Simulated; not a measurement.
# Si2H6 (disilane) at CCSDT/MIDI

What is the vertical singlet–triplet gap of Si2H6 (disilane) at CCSDT/MIDI? 

Program for the calculation: unnamed code.

**1. The structure to begin with**

The species is Si2H6 (8 atoms), meant as a singlet with charge 0. SMILES: `[SiH3][SiH3]`. The shape is that of a PBE0-D4/def2-TZVP optimisation.

Bond lengths: Si1–Si2 2.338 Å, Si1–H3 1.488 Å, Si1–H4 1.488 Å, Si1–H5 1.488 Å, Si2–H6 1.488 Å, Si2–H7 1.488 Å, Si2–H8 1.488 Å. Some angles: Si1–Si2–H6 110.3°, Si1–Si2–H7 110.3°, Si1–Si2–H8 110.3°, Si2–Si1–H3 110.3°, Si2–Si1–H4 110.3°, Si2–Si1–H5 110.3°, H6–Si2–H7 108.7°, H6–Si2–H8 108.7°, H7–Si2–H8 108.7°, H3–Si1–H4 108.7°.

**2. Energy and forces at CCSDT/MIDI**

Input file run.yaml:

```yaml
crystal:
  periodic: [false, false, false]
  atoms:
    - {symbol: Si, position_ang: [-0.340500, 0.490200, -1.004900]}
    - {symbol: Si, position_ang: [0.363500, -0.504400, 0.991000]}
    - {symbol: H, position_ang: [0.833900, 0.948200, -1.794900]}
    - {symbol: H, position_ang: [-1.112900, -0.483900, -1.821900]}
    - {symbol: H, position_ang: [-1.208000, 1.664100, -0.717900]}
    - {symbol: H, position_ang: [1.139000, 0.468600, 1.806300]}
    - {symbol: H, position_ang: [1.228100, -1.680500, 0.704000]}
    - {symbol: H, position_ang: [-0.811000, -0.959200, 1.782600]}
basis:
  gaussian:
    orbitals: MIDI.json
hamiltonian:
  pseudopotentials: {relativity: none}
correlation:
  method: ccsdt
  electrons: outside_noble_gas
  diis_vectors: 12
scf:
  lower_state_search: light
output: {forces: true, orbitals: {seedname: orbitals}}
```

The basis set MIDI is read from a file made from the Basis Set Exchange's data (not shown).

Started as:

```
dft run run.yaml --threads 1 --pin off --max-ram 2610MiB --events-out events.jsonl --progress --plain --runs-dir runs
```

Output (excerpt; [...] marks lines left out):

```text
Warning: RAYON_NUM_THREADS=1 ignored (pool sized by the plan → 1); use --threads N
Functional definition: HF
  name "HF"
[...]
930 factors; integrals over basis functions are off by at most 1.2e-7 eV
[...]
mean field -15733.53691785 eV, -578.1968171568 hartree, gradient 7.4e-7 eV, S^2 0.000000; 0 other end points of the search recorded, 0 dependent functions left out
10 core orbitals not correlated: weight in the atoms' cores, before any rotation towards them, 0.999 or more for the frozen orbitals, at most 0.000 for the correlated occupied ones
reference -15733.53691785 eV, -578.1968171568 hartree; 7, 7 occupied and 21, 21 virtual orbitals, 930 factors
second order -2.71651304 eV of doubles, -0.00000000 eV of singles
cycle   1  -3.43291397 eV  change   -7.2e-1 eV  update   7.3e-2
[...]
cycle  11  -3.84693730 eV  change    1.9e-8 eV  update   3.6e-7
[...]
Total energy: -15737.38385516 eV, -578.3381894951 hartree
Atom 0 at    -0.340500     0.490200    -1.004900 Å, force    -0.074946     0.106806    -0.214368 eV/Å
Atom 1 at     0.363500    -0.504400     0.991000 Å, force     0.075804    -0.107701     0.213335 eV/Å
Atom 2 at     0.833900     0.948200    -1.794900 Å, force     0.649599     0.268232    -0.466023 eV/Å
Atom 3 at    -1.112900    -0.483900    -1.821900 Å, force    -0.441392    -0.534394    -0.481455 eV/Å
Atom 4 at    -1.208000     1.664100    -0.717900 Å, force    -0.494581     0.669845     0.137397 eV/Å
Atom 5 at     1.139000     0.468600     1.806300 Å, force     0.443335     0.534268     0.481010 eV/Å
Atom 6 at     1.228100    -1.680500     0.704000 Å, force     0.492550    -0.670304    -0.137321 eV/Å
Atom 7 at    -0.811000    -0.959200     1.782600 Å, force    -0.650369    -0.266752     0.467423 eV/Å
Dipole moment:    -0.000019     0.000021     0.000022 e Å
```

Run time: 5.7 s. Hardware: 1 thread of Arm Neoverse V2, shared host.

**3. The triplet**

Edit run.yaml of step 2 so:

```diff
@@ -14,2 +14,5 @@
     orbitals: MIDI.json
+magnetization:
+  spin_polarized: true
+  initial_magnetization: 2
 hamiltonian:
```

The basis set MIDI is read from a file made from the Basis Set Exchange's data (not shown).

Started as:

```
dft run run.yaml --threads 1 --pin off --max-ram 2610MiB --events-out events.jsonl --progress --plain --runs-dir runs
```

Output (excerpt; [...] marks lines left out):

```text
Warning: RAYON_NUM_THREADS=1 ignored (pool sized by the plan → 1); use --threads N
[... 2 set-up lines as earlier in the session ...]
[...]
930 factors; integrals over basis functions are off by at most 1.2e-7 eV
[...]
mean field -15725.94736572 eV, -577.9179062601 hartree, gradient 4.5e-6 eV, S^2 2.012070; 12 other end points of the search recorded, 0 dependent functions left out
determinant -15725.94736572 eV, -577.9179062601 hartree, with singles and doubles -15729.57551016 eV, -578.0512381093 hartree
determinant -15724.88804188 eV, -577.8789768270 hartree, with singles and doubles -15728.80618461 eV, -578.0229659168 hartree
determinant -15724.83801917 eV, -577.8771385263 hartree, with singles and doubles -15728.77192021 eV, -578.0217067231 hartree
determinant -15723.26533616 eV, -577.8193434917 hartree, with singles and doubles -15728.31791326 eV, -578.0050222756 hartree
[...]
second order -2.51798365 eV of doubles, -0.00000000 eV of singles
cycle   1  -3.23048665 eV  change   -7.1e-1 eV  update   7.7e-2
[...]
cycle  21  -3.72132085 eV  change    2.5e-7 eV  update   5.5e-7
[...]
Total energy: -15729.66868656 eV, -578.0546622788 hartree
Atom 0 at    -0.340500     0.490200    -1.004900 Å, force    -2.660945     3.759388    -7.544385 eV/Å
Atom 1 at     0.363500    -0.504400     0.991000 Å, force     2.661762    -3.760246     7.543478 eV/Å
Atom 2 at     0.833900     0.948200    -1.794900 Å, force     0.892978     0.220859    -0.352846 eV/Å
Atom 3 at    -1.112900    -0.483900    -1.821900 Å, force    -0.470662    -0.782126    -0.372381 eV/Å
Atom 4 at    -1.208000     1.664100    -0.717900 Å, force    -0.537135     0.722760     0.401199 eV/Å
Atom 5 at     1.139000     0.468600     1.806300 Å, force     0.473032     0.781876     0.371546 eV/Å
Atom 6 at     1.228100    -1.680500     0.704000 Å, force     0.534734    -0.723622    -0.401003 eV/Å
Atom 7 at    -0.811000    -0.959200     1.782600 Å, force    -0.893764    -0.218889     0.354391 eV/Å
Dipole moment:    -0.000021     0.000029     0.000020 e Å
```

Run time: 57 s. Hardware: 1 thread of Arm Neoverse V2, shared host; peak memory 0.75 GiB.

**4. Summary of results**

Level: CCSDT/MIDI, 10 core orbitals frozen.

```
                                                           quantity          value
                                              singlet: total energy  -578.33819 Eh
                        singlet: dipole moment (correlated density)         0.00 D
                       singlet: HOMO energy (Hartree–Fock orbitals)      -11.47 eV
                       singlet: LUMO energy (Hartree–Fock orbitals)        4.45 eV
                     singlet: HOMO–LUMO gap (Hartree–Fock orbitals)       15.92 eV
              singlet: correlation energy (10 core orbitals frozen)     -141.4 mEh
                                             singlet: T1 diagnostic          0.005
                                  singlet: largest force on an atom     0.845 eV/Å
                                              triplet: total energy  -578.05466 Eh
                        triplet: dipole moment (correlated density)         0.00 D
triplet: HOMO energy (Hartree–Fock orbitals) (highest over α and β)       -4.02 eV
 triplet: LUMO energy (Hartree–Fock orbitals) (lowest over α and β)       -2.90 eV
              triplet: correlation energy (10 core orbitals frozen)     -136.8 mEh
                         triplet: ⟨S²⟩ of the reference determinant          2.012
                                             triplet: T1 diagnostic          0.011
                                  triplet: largest force on an atom     8.839 eV/Å
                   vertical energy of the triplet above the singlet       7.715 eV
```

**Reading.** At this shape the triplet lies 7.72 eV (744 kJ/mol) above the singlet. The largest force (singlet) is 0.84 eV/Å: the shape isn't a stationary point for this species at this level. Mulliken charges (triplet) run from -0.19 on Si2 to +0.06 on H8.
